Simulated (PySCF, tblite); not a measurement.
# C₄H₁₀O: bond homolysis, part 4 of 4

tblite 0.8.0 and PySCF 2.14.0. Atoms count from 0.

## 23. Geometry optimisation with GFN2-xTB

This step treats C₄H₉O radical, labelled `CCCC[O]` (the label fixes atoms and charge, not where charge and spin sit).

Job settings and geometry (Å):

```
{"job": {"kind": "relax", "xc": "GFN2-xTB", "basis": "xTB"}, "charge": 0, "multiplicity": 2}
C     -1.602500     0.138200     0.857900
C     -0.946200    -0.741000    -0.188900
C      0.604100    -0.626200    -0.151900
C      1.075900     0.765700    -0.646100
O      2.476300     0.793300    -0.762300
H     -2.696800    -0.065000     0.883400
H     -1.209400    -0.029700     1.844500
H     -1.474100     1.203900     0.623500
H     -1.182900    -1.797500     0.043400
H     -1.321000    -0.513400    -1.157600
H      0.951000    -0.810600     0.850000
H      1.009400    -1.382100    -0.814700
H      0.664400     0.976500    -1.599800
H      0.755500     1.533600     0.060500
```

The log of the run:

```text
step      E/eV     max force
  0    -465.68465    3.565
  1    -465.92020    0.803
  2    -465.93317    0.462
  3    -465.94120    0.289
  4    -465.94727    0.304
  5    -465.95058    0.239
  6    -465.95318    0.112
  7    -465.95414    0.117
  8    -465.95539    0.089
  9    -465.95585    0.062
 10    -465.95630    0.057
 11    -465.95679    0.077
 12    -465.95749    0.087
 13    -465.95818    0.075
 14    -465.95875    0.058
 15    -465.95917    0.059
 16    -465.95958    0.066
 17    -465.96000    0.053
 18    -465.96032    0.038
 19    -465.96053    0.038
 20    -465.96068    0.036
 21    -465.96083    0.035
 22    -465.96099    0.033
 23    -465.96116    0.035
 24    -465.96134    0.035
 25    -465.96147    0.029
 26    -465.96157    0.019
 27    -465.96165    0.023
 28    -465.96174    0.030
 29    -465.96186    0.032
 30    -465.96197    0.027
 31    -465.96205    0.019
 32    -465.96209    0.019
 33    -465.96215    0.026
 34    -465.96222    0.030
 35    -465.96232    0.028
 36    -465.96242    0.026
 37    -465.96252    0.024
 38    -465.96261    0.026
 39    -465.96269    0.021
 40    -465.96275    0.018
 41    -465.96280    0.019
 42    -465.96286    0.026
 43    -465.96293    0.025
 44    -465.96299    0.018
 45    -465.96303    0.016
 46    -465.96305    0.015
 47    -465.96308    0.017
 48    -465.96313    0.022
 49    -465.96319    0.022
 50    -465.96324    0.021
 51    -465.96326    0.016
 52    -465.96329    0.014
 53    -465.96331    0.013
 54    -465.96333    0.011
 55    -465.96334    0.009
```

Step by step: (not every step is listed)

| step | energy from step 0 (eV) | largest force (eV/Å) |
| --- | --- | --- |
| 0 | 0.0000 | 3.5646 |
| 1 | -0.2356 | 0.8027 |
| 2 | -0.2485 | 0.4621 |
| 3 | -0.2566 | 0.2887 |
| 4 | -0.2626 | 0.3036 |
| 5 | -0.2659 | 0.2394 |
| 6 | -0.2685 | 0.1116 |
| 7 | -0.2695 | 0.1173 |
| 8 | -0.2707 | 0.0891 |
| 12 | -0.2728 | 0.0867 |
| 16 | -0.2749 | 0.0661 |
| 20 | -0.2760 | 0.0359 |
| 24 | -0.2767 | 0.0349 |
| 28 | -0.2771 | 0.0297 |
| 32 | -0.2774 | 0.0188 |
| 36 | -0.2778 | 0.0258 |
| 40 | -0.2781 | 0.0177 |
| 44 | -0.2783 | 0.0182 |
| 48 | -0.2785 | 0.0220 |
| 50 | -0.2786 | 0.0209 |
| 51 | -0.2786 | 0.0162 |
| 52 | -0.2786 | 0.0137 |
| 53 | -0.2787 | 0.0134 |
| 54 | -0.2787 | 0.0114 |
| 55 | -0.2787 | 0.0088 |

Distances of close pairs at the start and the end, largest changes first:

| bond | before (Å) | after (Å) | change (Å) |
| --- | --- | --- | --- |
| C3–O4 | 1.405 | 1.308 | -0.098 |
| C3–H12 | 1.060 | 1.121 | +0.061 |
| C3–H13 | 1.092 | 1.122 | +0.030 |
| C1–C2 | 1.555 | 1.525 | -0.030 |
| C1–H9 | 1.063 | 1.093 | +0.030 |
| C0–H5 | 1.113 | 1.087 | -0.026 |
| C2–H10 | 1.076 | 1.092 | +0.015 |
| C1–H8 | 1.107 | 1.092 | -0.015 |

The final coordinates are the input of the step that follows.

## 24. Infrared spectrum with GFN2-xTB

Job settings and geometry (Å):

```
{"job": {"kind": "ir", "xc": "GFN2-xTB", "basis": "xTB"}, "charge": 0, "multiplicity": 2}
C     -1.586269     0.154947     0.866567
C     -0.926160    -0.748045    -0.168260
C      0.596008    -0.651171    -0.158405
C      1.104988     0.708436    -0.662702
O      2.397697     0.905649    -0.659952
H     -2.665196     0.020569     0.853077
H     -1.224143    -0.078381     1.865182
H     -1.377032     1.204009     0.661320
H     -1.209241    -1.783386     0.034872
H     -1.300028    -0.495596    -1.163709
H      0.983714    -0.828664     0.846522
H      1.021855    -1.416934    -0.811524
H      0.645728     0.961432    -1.653208
H      0.641807     1.492793    -0.007806
```

The log of the run:

```text
mode    cm-1     km/mol
  1      81.2     15.51
  2     116.3      0.96
  3     208.0      8.19
  4     279.2      0.78
  5     362.3      5.95
  6     477.6     27.98
  7     560.8    173.81
  8     778.6      0.20
  9     846.1     42.29
 10     920.0      1.47
 11     964.2      5.81
 12    1009.8     17.67
 13    1036.5     81.73
 14    1106.2     19.02
 15    1124.9      9.34
 16    1185.7     37.62
 17    1205.0      9.51
 18    1247.6      3.06
 19    1274.5      5.61
 20    1318.1     32.96
 21    1325.5     22.36
 22    1344.6      2.90
 23    1414.7      2.91
 24    1463.0      5.03
 25    1489.0      0.52
 26    1496.9      1.50
 27    1502.1      5.52
 28    2539.7     13.33
 29    2638.4     45.73
 30    2965.1     20.94
 31    2970.8     10.81
 32    2982.4     30.65
 33    2993.4     27.45
 34    3011.8     70.03
 35    3038.6     40.99
 36    3043.5     19.18
ZPE 312.956  H(298)-E 332.633  G(298)-E 233.352 kJ/mol  S 332.99 J/(mol K)
```

The strongest bands and the atoms that carry them (share of the mass-weighted mode):

| cm⁻¹ | km/mol | atoms |
| --- | --- | --- |
| 561 | 173.8 | H13 44 %, C3 23 % |
| 846 | 42.3 | H11 18 %, C2 16 %, H10 13 %, H6 13 % |
| 1036 | 81.7 | H13 54 % |
| 1186 | 37.6 | H12 19 %, C1 13 %, C2 10 % |
| 1318 | 33.0 | H12 28 %, H13 16 %, O4 14 %, H11 12 % |
| 2638 | 45.7 | H12 70 %, H13 26 % |
| 3012 | 70.0 | H7 88 % |
| 3039 | 41.0 | H6 76 %, H5 15 % |

## 25. Single point (C4H9O radical, CCCC[O]): M06-2X/def2-TZVP

Geometry: GFN2-xTB.

Settings changed since step 24:

```diff
@@ -1,2 +1,2 @@
-{"job": {"kind": "ir", "xc": "GFN2-xTB", "basis": "xTB"}, "charge": 0, "multiplicity": 2}
+{"job": {"kind": "sp", "xc": "M06-2X", "basis": "def2-TZVP", "grid": 3}, "charge": 0, "multiplicity": 2}
 C     -1.586269     0.154947     0.866567
```

The log of the run:

```text
coarse grid: 48152 points
cycle   1  E = -232.8120622632  dE =  6.701e-01  |g| = 5.058e-01  |ddm| = 1.782e+00
cycle   2  E = -232.7208060436  dE =  9.126e-02  |g| = 7.876e-01  |ddm| = 2.394e+00
cycle   3  E = -232.9545240409  dE = -2.337e-01  |g| = 7.620e-02  |ddm| = 1.866e+00
cycle   4  E = -232.9596973578  dE = -5.173e-03  |g| = 4.989e-02  |ddm| = 2.014e-01
cycle   5  E = -232.9617072190  dE = -2.010e-03  |g| = 1.755e-02  |ddm| = 8.173e-02
cycle   6  E = -232.9623391352  dE = -6.319e-04  |g| = 6.912e-03  |ddm| = 5.048e-02
cycle   7  E = -232.9624369498  dE = -9.781e-05  |g| = 2.545e-03  |ddm| = 2.492e-02
cycle   8  E = -232.9624431320  dE = -6.182e-06  |g| = 1.024e-03  |ddm| = 3.377e-03
final grid: 158832 points
cycle   9  E = -232.9634198818  dE = -8.607e-06  |g| = 1.305e-03  |ddm| = 9.794e-03
cycle  10  E = -232.9634221815  dE = -2.300e-06  |g| = 1.226e-03  |ddm| = 2.569e-03
cycle  11  E = -232.9634237428  dE = -1.561e-06  |g| = 6.357e-04  |ddm| = 1.260e-03
cycle  12  E = -232.9634258368  dE = -2.094e-06  |g| = 6.060e-04  |ddm| = 1.932e-03
cycle  13  E = -232.9634286295  dE = -2.793e-06  |g| = 5.738e-04  |ddm| = 2.734e-03
cycle  14  E = -232.9634427564  dE = -1.413e-05  |g| = 4.423e-04  |ddm| = 1.603e-02
cycle  15  E = -232.9634553368  dE = -1.258e-05  |g| = 2.937e-04  |ddm| = 2.240e-02
cycle  16  E = -232.9634576974  dE = -2.361e-06  |g| = 1.857e-04  |ddm| = 7.746e-03
cycle  17  E = -232.9634591891  dE = -1.492e-06  |g| = 8.481e-05  |ddm| = 1.011e-02
cycle  18  E = -232.9634592813  dE = -9.224e-08  |g| = 3.040e-05  |ddm| = 2.604e-03
cycle  19  E = -232.9634592859  dE = -4.541e-09  |g| = 1.101e-05  |ddm| = 5.149e-04
converged SCF energy = -232.9634592859
```

Run time: 72 s. Hardware: 1 thread of Arm Neoverse V1, shared host; peak memory 0.81 GiB.

## 26. Bond homolysis: M06-2X/def2-TZVP

This step combines the energies above: geometries from GFN2-xTB, zero-point and thermal terms from GFN2-xTB.

Job settings and geometry (Å):

```
{"job": {"kind": "bd", "cap": 8, "level": {"xc": "M06-2X", "basis": "def2-TZVP", "grid": 3}}, "charge": 0, "multiplicity": 1}
C     -1.618728     0.144314     0.863214
C     -0.935431    -0.749682    -0.165895
C      0.586698    -0.618614    -0.155140
C      1.078428     0.751103    -0.625524
O      2.479476     0.797134    -0.773655
H     -2.685758    -0.063312     0.892223
H     -1.209785    -0.035562     1.855500
H     -1.485537     1.194900     0.618525
H     -1.191953    -1.790642     0.044630
H     -1.311681    -0.510681    -1.162918
H      0.957959    -0.806589     0.856911
H      1.017830    -1.375396    -0.814604
H      0.675532     0.974143    -1.616365
H      0.748034     1.535488     0.069407
H      2.886088     0.569376     0.069866
```

Output (the driver's rows laid out field by field):

```text
homolysis bond by bond, M06-2X/def2-TZVP // GFN2-xTB

row 1
  atoms                   0 1
  elements                C C
  length                  1.5249
  fragments               formula CH3, charge 0, multiplicity 2, smiles [CH3], kept yes, pieces 1, point_group D3h, largest_spin C 1.106; formula C3H7O, charge 0, multiplicity 2, smiles [CH2]CCO, kept yes, pieces 1, point_group C1, largest_spin C 1.032
  electronic              400.11
  zero_kelvin             360.63
  enthalpy                369.53
  free_energy             314.86

row 2
  atoms                   2 10
  elements                C H
  length                  1.0943
  fragments               formula C4H9O, charge 0, multiplicity 2, smiles CC[CH]CO, kept yes, pieces 1, point_group C1, largest_spin C 0.968; formula H, charge 0, multiplicity 2, smiles [H], kept yes, pieces 1
  electronic              445.29
  zero_kelvin             404.38
  enthalpy                412.11
  free_energy             372.76

row 3
  atoms                   1 8
  elements                C H
  length                  1.0926
  fragments               formula C4H9O, charge 0, multiplicity 2, smiles C[CH]CCO, kept yes, pieces 1, point_group C1, largest_spin C 0.965; formula H, charge 0, multiplicity 2, smiles [H], kept yes, pieces 1
  electronic              436.88
  zero_kelvin             396.62
  enthalpy                404.12
  free_energy             365.53

row 4
  atoms                   3 4
  elements                C O
  length                  1.4096
  fragments               formula C4H9, charge 0, multiplicity 2, smiles [CH2]CCC, kept yes, pieces 1, point_group C1, largest_spin C 1.029; formula HO, charge 0, multiplicity 2, smiles [OH], kept yes, pieces 1, point_group C*v, largest_spin O 1.028
  electronic              418.44
  zero_kelvin             388.19
  enthalpy                395.42
  free_energy             344.21

row 5
  atoms                   0 5
  elements                C H
  length                  1.0874
  fragments               formula C4H9O, charge 0, multiplicity 2, smiles [CH2]CCCO, kept yes, pieces 1, point_group C1, largest_spin C 1.027; formula H, charge 0, multiplicity 2, smiles [H], kept yes, pieces 1
  electronic              448.63
  zero_kelvin             407.1
  enthalpy                414.46
  free_energy             376.35

row 6
  atoms                   2 3
  elements                C C
  length                  1.5294
  fragments               formula C3H7, charge 0, multiplicity 2, smiles [CH2]CC, kept yes, pieces 1, point_group C1, largest_spin C 1.033; formula CH3O, charge 0, multiplicity 2, smiles [CH2]O, kept yes, pieces 1, point_group C1, largest_spin C 0.915
  electronic              380.08
  zero_kelvin             347.05
  enthalpy                354.14
  free_energy             294.63

row 7
  atoms                   3 12
  elements                C H
  length                  1.0926
  fragments               formula C4H9O, charge 0, multiplicity 2, smiles CCC[CH]O, kept yes, pieces 1, point_group C1, largest_spin C 0.872; formula H, charge 0, multiplicity 2, smiles [H], kept yes, pieces 1
  electronic              419.48
  zero_kelvin             383.18
  enthalpy                389.63
  free_energy             353.62

row 8
  atoms                   4 14
  elements                O H
  length                  0.9637
  fragments               formula C4H9O, charge 0, multiplicity 2, smiles CCCC[O], kept yes, pieces 1, point_group C1, largest_spin O 0.869; formula H, charge 0, multiplicity 2, smiles [H], kept yes, pieces 1
  electronic              467.53
  zero_kelvin             426.55
  enthalpy                432.21
  free_energy             397.35
```

Run time: 5.8 min. Hardware: 1 thread of Arm Neoverse V1, shared host; peak memory 0.81 GiB.

Some single points behind these values are not shown above.

Dissociation energies (kJ/mol, gas phase, 298 K for the thermal columns):

| bond | fragments | electronic | enthalpy | free energy |
| --- | --- | --- | --- | --- |
| C0–C1 | [CH3] + [CH2]CCO | 400.1 | 369.5 | 314.9 |
| C2–H10 | CC[CH]CO + [H] | 445.3 | 412.1 | 372.8 |
| C1–H8 | C[CH]CCO + [H] | 436.9 | 404.1 | 365.5 |
| C3–O4 | [CH2]CCC + [OH] | 418.4 | 395.4 | 344.2 |
| C0–H5 | [CH2]CCCO + [H] | 448.6 | 414.5 | 376.4 |
| C2–C3 | [CH2]CC + [CH2]O | 380.1 | 354.1 | 294.6 |
| C3–H12 | CCC[CH]O + [H] | 419.5 | 389.6 | 353.6 |
| O4–H14 | CCCC[O] + [H] | 467.5 | 432.2 | 397.4 |

## 27. Results

What follows sums up all 4 parts.

| quantity | value |
| --- | --- |
| strongest single infrared mode (GFN2-xTB) | 360 cm⁻¹, 120 km/mol |
| zero-point energy (GFN2-xTB) | 84.6 kcal/mol |
| bond enthalpy (ΔH), C0–C1 (M06-2X/def2-TZVP) | 369.5 kJ/mol |
| bond enthalpy (ΔH), C2–H10 (M06-2X/def2-TZVP) | 412.1 kJ/mol |
| bond enthalpy (ΔH), C1–H8 (M06-2X/def2-TZVP) | 404.1 kJ/mol |
| bond enthalpy (ΔH), C3–O4 (M06-2X/def2-TZVP) | 395.4 kJ/mol |
| bond enthalpy (ΔH), C0–H5 (M06-2X/def2-TZVP) | 414.5 kJ/mol |
| bond enthalpy (ΔH), C2–C3 (M06-2X/def2-TZVP) | 354.1 kJ/mol |

No mode is imaginary among the 39: a minimum at this level. Unscaled tight-binding wavenumbers are off by several per cent, some by more. Its intensities can rank the bands wrongly. At M06-2X/def2-TZVP the bond enthalpy (ΔH) runs from 354.1 kJ/mol (C2–C3) to 432.2 kJ/mol (O4–H14).
